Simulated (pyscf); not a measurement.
H₂N–BH–F + hydrogen (H₂) -> H₂B–NH₂ + hydrogen fluoride (HF) (four-centre exchange; singlet surface; B–F, H–H broken, B–H, F–H formed). Structures and frequencies: ωB97X-D3(BJ)/def2-SVP in PySCF. Energies in kcal/mol from the separated reactants.

| level | barrier | reaction energy |
|---|---|---|
| ωB97X-D3(BJ)/def2-TZVP | ? | +28.8 |
| r²SCAN/def2-TZVP | ? | ? |
| B3LYP-D3(BJ)/def2-TZVP | 55.1 | +29.6 |
| PBE0-D3(BJ)/def2-TZVP | 50.8 | +28.2 |
| M06-2X/def2-TZVP | 57.2 | +30.7 |
| ωB97M-D3(BJ)/def2-TZVP | 54.2 | +28.9 |

Question: What belongs in the gaps?

Answer: 
- ωB97X-D3(BJ)/def2-TZVP, barrier: 54.6
- r²SCAN/def2-TZVP, barrier: 51.5
- r²SCAN/def2-TZVP, reaction energy: +31.0

The functionals in the table span about 6 kcal/mol in this barrier, from PBE0-D3(BJ) to M06-2X. The same reactants have a lower exit, to H₂B–F + NH₃ (barrier +44.2 kcal/mol at ωB97M-D3(BJ)/def2-TZVP, against +54.2 kcal/mol here). This is the saddle that the search found; another between the same sides may lie lower.
